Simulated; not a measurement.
**Al₂H (doublet): inputs that go wrong at distance Al1–H3 = 2.950 Å**

2 inputs are run for Al₂H (doublet) as typed; the log has to tell whether the result can be used and what must change.

The runs use an electronic-structure code, Gaussian basis; the settings change from run to run.

22 further runs of the same task are left out: 17 that didn't finish, 5 set aside as unsound or not needed.

## Step 1: What is computed

The geometry derives from a PBE0/def2-TZVP stationary point (not a proven minimum). One bond is set to the value named and the two fragments are kept rigid.

3 atoms, charge 0, spin multiplicity 2.

Atoms are counted from 1 here; the program's logs count them from 0.

Bond lengths: Al1–Al2 2.677 Å.

## Step 2: Input 1

Contents of in.yaml:

```yaml
crystal:
  periodic: [false, false, false]
  atoms:
    - {symbol: Al, position_ang: [0.000000, 0.000000, -0.091021]}
    - {symbol: Al, position_ang: [0.000000, 0.000000, -2.767959]}
    - {symbol: H, position_ang: [0.000000, 0.000000, 2.858979]}
basis:
  gaussian: {orbitals: cc-pVDZ}
magnetization: {spin_polarized: false, initial_magnetization: 1}
hamiltonian: {xc: pbe0}
correlation: {method: fic_mrcisd_q, electrons: all, active_space: {window: {electrons: 3, orbitals: 3}}}
```

On the command line:

```console
$ dft run in.yaml --threads 1 --pin off --events-out ev --progress --plain --max-ram 2393MiB
```

The program printed:

```text
Error: invalid value for `correlation.active_space`: it starts from restricted Hartree–Fock orbitals; set hamiltonian.xc: hf without magnetization.spin_polarized
```

Wall time 0.03 s (1 thread of Arm Neoverse V1, shared host).

**Diagnosis.** The run was refused. An active space is asked on a functional's orbitals. To mend it, start from Hartree-Fock.

## Step 3: Input 2

Contents of in.yaml:

```yaml
crystal:
  periodic: [false, false, false]
  atoms:
    - {symbol: Al, position_ang: [0.000000, 0.000000, -0.091021]}
    - {symbol: Al, position_ang: [0.000000, 0.000000, -2.767959]}
    - {symbol: H, position_ang: [0.000000, 0.000000, 2.858979]}
basis:
  gaussian: {orbitals: 6-31G}
magnetization: {spin_polarized: false, initial_magnetization: 2}
hamiltonian: {xc: {name: r2SCAN}}
correlation: {method: ccsdt, electrons: valence, diis_vectors: 2}
```

Same command.

The program printed:

```text
Error: a molecule whose nuclei and cores have a total charge of 27 cannot have a net charge of 0 together with 2 unpaired electrons
```

It took 0.03 s on 1 thread of Arm Neoverse V1, shared host.

Diagnosis: The run was refused. The number of unpaired electrons doesn't fit the electron count. Cure: make charge and initial_magnetization agree.

## Step 4: Summary

| input | level | ended | cause | time |
| --- | --- | --- | --- | --- |
| 1 | MRCISD+Q(3,3)/cc-pVDZ | refused | an active space is asked on a functional's orbitals | 0.03 s |
| 2 | CCSDT/6-31G | refused | the number of unpaired electrons doesn't fit the electron count | 0.03 s |

2 refused.
